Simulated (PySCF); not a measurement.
# CH7PSi: NMR shifts, electronic excitations and K edges in gas and solvents, part 2 of 2

PySCF 2.14.0. Atoms count from 0. The steps go on from the part before.

## Step 6: Ultraviolet spectrum: CAM-B3LYP/def2-SVPD in acetone

Job settings and geometry (Å):

```
{"job": {"kind": "uv", "xc": "CAM-B3LYP", "basis": "def2-SVPD", "solvent": "acetone", "nstates": 6, "ntriplets": 0}, "charge": 0, "multiplicity": 1}
C     -1.563039    -0.454418    -0.201553
Si    -0.054606     0.665652    -0.148343
P      1.622601    -0.422733     0.929086
H     -2.424422     0.068473    -0.644900
H     -1.839776    -0.776078     0.814040
H     -1.359918    -1.352439    -0.804820
H      0.341764     1.074005    -1.533108
H     -0.344139     1.906819     0.635147
H      1.916514    -1.265641    -0.187985
H      2.616815     0.541882     0.577617
```

Level: TDDFT CAM-B3LYP/def2-SVPD, vertical, IEF-PCM acetone (non-equilibrium linear response), core orbitals frozen in the response.

Log:

```text
coarse grid: 8680 points
cycle   1  E = -672.8271250334  dE = -1.786e-01  |g| = 2.346e-01  |ddm| = 3.258e+00
cycle   2  E = -672.8354905810  dE = -8.366e-03  |g| = 1.803e-01  |ddm| = 5.151e-01
cycle   3  E = -672.8440921262  dE = -8.602e-03  |g| = 2.289e-02  |ddm| = 2.239e-01
cycle   4  E = -672.8442730338  dE = -1.809e-04  |g| = 6.769e-03  |ddm| = 5.604e-02
cycle   5  E = -672.8442905656  dE = -1.753e-05  |g| = 1.176e-03  |ddm| = 1.697e-02
cycle   6  E = -672.8442914390  dE = -8.734e-07  |g| = 2.409e-04  |ddm| = 4.199e-03
final grid: 72664 points
cycle   7  E = -672.9271395111  dE = -7.706e-06  |g| = 1.777e-03  |ddm| = 2.434e-02
cycle   8  E = -672.9271396737  dE = -1.626e-07  |g| = 1.647e-03  |ddm| = 4.670e-03
cycle   9  E = -672.9271403700  dE = -6.963e-07  |g| = 5.646e-05  |ddm| = 1.663e-03
cycle  10  E = -672.9271403717  dE = -1.728e-09  |g| = 2.481e-05  |ddm| = 2.575e-04
cycle  11  E = -672.9271403719  dE = -2.344e-10  |g| = 4.088e-06  |ddm| = 6.624e-05
converged SCF energy = -672.9271403719

Static polarisability (au): isotropic 97.652, principal 87.554 93.146 112.255

Singlet excitations
state   eV       nm        f      main configurations
  1   6.5864    188.2   0.03475   H->L+1 0.41, H->L+2 0.31, H->L+3 0.16
  2   6.7114    184.7   0.03748   H->L 0.73, H->L+1 0.19
  3   7.0358    176.2   0.42573   H->L+2 0.46, H->L+1 0.34, H->L 0.10
  4   7.5141    165.0   0.01296   H->L+3 0.66, H->L+2 0.10, H->L+5 0.09
  5   7.9317    156.3   0.01796   H-1->L 0.71, H->L+4 0.15
  6   8.0531    154.0   0.04734   H->L+4 0.40, H->L+5 0.20, H-1->L 0.17
```

Run time: 6.9 s. Hardware: 1 thread of Intel Xeon Platinum 8488C, shared host; peak memory 0.59 GiB.

Key values: HOMO -8.62 eV, LUMO 1.10 eV; lowest singlet 6.59 eV.

## Step 7: Excited states and response: CAM-B3LYP/def2-SVPD in tetrahydrofuran

The job, as its differences from that of step 6:

```diff
@@ -1,2 +1,2 @@
-{"job": {"kind": "uv", "xc": "CAM-B3LYP", "basis": "def2-SVPD", "solvent": "acetone", "nstates": 6, "ntriplets": 0}, "charge": 0, "multiplicity": 1}
+{"job": {"kind": "uv", "xc": "CAM-B3LYP", "basis": "def2-SVPD", "solvent": "tetrahydrofuran", "nstates": 6, "ntriplets": 0}, "charge": 0, "multiplicity": 1}
 C     -1.563039    -0.454418    -0.201553
```

Level: TDDFT CAM-B3LYP/def2-SVPD, vertical, IEF-PCM tetrahydrofuran (non-equilibrium linear response), core orbitals frozen in the response.

Log:

```text
coarse grid: 8680 points
cycle   1  E = -672.8267086452  dE = -1.783e-01  |g| = 2.351e-01  |ddm| = 3.258e+00
cycle   2  E = -672.8350592153  dE = -8.351e-03  |g| = 1.811e-01  |ddm| = 5.137e-01
cycle   3  E = -672.8437588189  dE = -8.700e-03  |g| = 2.287e-02  |ddm| = 2.253e-01
cycle   4  E = -672.8439370345  dE = -1.782e-04  |g| = 6.886e-03  |ddm| = 5.553e-02
cycle   5  E = -672.8439549913  dE = -1.796e-05  |g| = 1.178e-03  |ddm| = 1.675e-02
cycle   6  E = -672.8439558197  dE = -8.284e-07  |g| = 2.352e-04  |ddm| = 3.970e-03
final grid: 72664 points
cycle   7  E = -672.9268054361  dE = -7.708e-06  |g| = 1.778e-03  |ddm| = 2.433e-02
cycle   8  E = -672.9268055947  dE = -1.586e-07  |g| = 1.652e-03  |ddm| = 4.668e-03
cycle   9  E = -672.9268062954  dE = -7.008e-07  |g| = 5.623e-05  |ddm| = 1.664e-03
cycle  10  E = -672.9268062971  dE = -1.686e-09  |g| = 2.475e-05  |ddm| = 2.546e-04
cycle  11  E = -672.9268062974  dE = -2.358e-10  |g| = 4.010e-06  |ddm| = 6.558e-05
converged SCF energy = -672.9268062974

Static polarisability (au): isotropic 92.899, principal 82.599 88.467 107.630

Singlet excitations
state   eV       nm        f      main configurations
  1   6.5654    188.8   0.03546   H->L+1 0.41, H->L+2 0.29, H->L+3 0.18
  2   6.6858    185.4   0.03836   H->L 0.72, H->L+1 0.19
  3   7.0196    176.6   0.43376   H->L+2 0.47, H->L+1 0.33, H->L 0.10
  4   7.4924    165.5   0.01381   H->L+3 0.64, H->L+2 0.11, H->L+5 0.09
  5   7.9254    156.4   0.01777   H-1->L 0.67, H->L+4 0.17
  6   8.0365    154.3   0.04990   H->L+4 0.37, H->L+5 0.20, H-1->L 0.20
```

Wall time 6.9 s (1 thread of Intel Xeon Platinum 8488C, shared host); peak memory 0.59 GiB.

In short: HOMO -8.62 eV, LUMO 1.09 eV; lowest singlet 6.57 eV.

## Step 8: Core excitations: BHandHLYP/def2-SVPD+aug-pcX-1+pcseg-1

The job, as its differences from that of step 7:

```diff
@@ -1,2 +1,2 @@
-{"job": {"kind": "uv", "xc": "CAM-B3LYP", "basis": "def2-SVPD", "solvent": "tetrahydrofuran", "nstates": 6, "ntriplets": 0}, "charge": 0, "multiplicity": 1}
+{"job": {"kind": "xas", "xc": "BHandHLYP", "basis": {"default": "aug-pcX-1", "H": "pcseg-1", "Si": "def2-SVPD", "P": "def2-SVPD"}}, "charge": 0, "multiplicity": 1}
 C     -1.563039    -0.454418    -0.201553
```

With the program's defaults for keys left out, this is: core-valence-separated TDA BHandHLYP/aug-pcX-1 H:pcseg-1 Si:def2-SVPD P:def2-SVPD, K edges, non-relativistic, gas phase.

Log:

```text
coarse grid: 8680 points
cycle   1  E = -672.8613824992  dE = -1.822e-01  |g| = 2.340e-01  |ddm| = 2.704e+00
cycle   2  E = -672.8718705459  dE = -1.049e-02  |g| = 1.635e-01  |ddm| = 3.696e-01
cycle   3  E = -672.8788295186  dE = -6.959e-03  |g| = 2.668e-02  |ddm| = 1.654e-01
cycle   4  E = -672.8790488240  dE = -2.193e-04  |g| = 5.991e-03  |ddm| = 3.567e-02
cycle   5  E = -672.8790622017  dE = -1.338e-05  |g| = 1.320e-03  |ddm| = 1.129e-02
cycle   6  E = -672.8790629596  dE = -7.579e-07  |g| = 1.956e-04  |ddm| = 2.714e-03
final grid: 72664 points
cycle   7  E = -672.9335425351  dE = -1.346e-05  |g| = 1.680e-03  |ddm| = 1.076e-02
cycle   8  E = -672.9335426989  dE = -1.638e-07  |g| = 1.423e-03  |ddm| = 2.688e-03
cycle   9  E = -672.9335432056  dE = -5.067e-07  |g| = 8.218e-05  |ddm| = 1.188e-03
cycle  10  E = -672.9335432077  dE = -2.141e-09  |g| = 2.639e-05  |ddm| = 1.601e-04
cycle  11  E = -672.9335432080  dE = -2.597e-10  |g| = 5.284e-06  |ddm| = 6.098e-05
converged SCF energy = -672.9335432080

C K edge
   eV          f      from atoms
  285.129   0.00110   C0
  285.901   0.02993   C0
  286.054   0.03422   C0
  286.154   0.03084   C0
  286.443   0.00226   C0
  286.669   0.00754   C0
  286.785   0.00093   C0
  287.053   0.00077   C0
```

Run time: 2.8 s. Hardware: 1 thread of Intel Xeon Platinum 8488C, shared host; peak memory 0.52 GiB.

## Step 9: Side by side: NMR shifts

Shifts (ppm), means over like atoms, with basis size and wall time:

```
                             run    C0    H6    H8    H3    Si1     P2  functions   time
        PBE0/pcSseg-1 in acetone  -5.4  4.37  1.83  0.40  -40.6  -14.5        100  6.6 s
PBE0/pcSseg-1 in tetrahydrofuran  -5.5  4.38  1.79  0.39  -40.9  -14.4        100  4.8 s
```

The continuum's effect on the ground state:

```
        solvent      ε  polarisation energy (Eh)  μ (D)
tetrahydrofuran   7.43                   -0.0028   1.44
        acetone  20.49                   -0.0034   1.50
```

## Step 10: Comparing the runs: electronic excitations

Excitations and ground-state properties, with basis size and wall time:

```
                                   run  lowest singlet (eV)  brightest (eV)      f  gap (eV)  α (Å³)  μ (D)  functions   time
                   CAM-B3LYP/def2-SVPD                 6.51            7.10  0.283      9.58   10.35   0.95        124  7.3 s
        CAM-B3LYP/def2-SVPD in acetone                 6.59            7.04  0.426      9.72   14.47   1.29        124  6.9 s
CAM-B3LYP/def2-SVPD in tetrahydrofuran                 6.57            7.02  0.434      9.70   13.77   1.23        124  6.9 s
```

The continuum's effect on the ground state:

```
        solvent      ε  polarisation energy (Eh)  μ (D)
tetrahydrofuran   7.43                   -0.0022   1.23
        acetone  20.49                   -0.0027   1.29
```

## Step 11: What came out

What follows sums up all 2 parts.

| quantity | value |
| --- | --- |
| point group | C1 |
| rotational constants (main isotopes) | 13.74, 3.40, 2.93 GHz |
| 13C shifts against TMS (PBE0/pcSseg-1, acetone) | -5.4 ppm |
| 1H shifts against TMS (PBE0/pcSseg-1, acetone, means over atoms taken as alike) | 4.37, 1.83, 0.40 ppm |
| 29Si shifts against TMS (PBE0/pcSseg-1, acetone) | -40.6 ppm |
| 31P shifts against PH3 (PBE0/pcSseg-1, acetone) | -14.5 ppm |
| lowest singlet (CAM-B3LYP/def2-SVPD) | 6.51 eV (190 nm), f = 0.019 |
| brightest single state of those computed | state 3, 7.10 eV, f = 0.283 |
| C K edge | first line 285.13 eV, strongest 286.05 eV (f = 0.034) |
| range of the shift of Si1 | -40.9 to -40.6 ppm |
| range of the lowest singlet | 6.51 to 6.59 eV |

In words: The optimisation took 6 steps and gained 0.156 eV; among the close pairs (by a distance rule), P2–H8 changed most, from 1.362 to 1.430 Å. At PBE0/pcSseg-1: Shielding is most anisotropic at P2 (span 140 ppm, paramagnetic term -366 ppm). The lowest singlet, at 6.51 eV, is HOMO→LUMO+1 0.35, HOMO→LUMO+3 0.35 and is weak; of the 6 states computed, the strongest absorption comes from state 3 at 7.10 eV. At the C edge the strongest single line lifts a 1s electron of C0 into several orbitals, led by LUMO+4 (weight 0.43), 0.9 eV above the first line. Absolute edge energies from this method are off by several eV; spacings are better. In ppm, Si1 moves most: its shift spreads over 0.3 ppm, from -40.9 (PBE0/pcSseg-1 in tetrahydrofuran) to -40.6 (PBE0/pcSseg-1 in acetone). The continuum holds electrostatics alone: no hydrogen bonds to the solvent, and the gas-phase geometry is kept. The lowest singlet runs from 6.51 eV (CAM-B3LYP/def2-SVPD) to 6.59 eV (CAM-B3LYP/def2-SVPD in acetone), while the orbital gap spans 9.58 to 9.72 eV. The lowest state need not be the same one in every run.
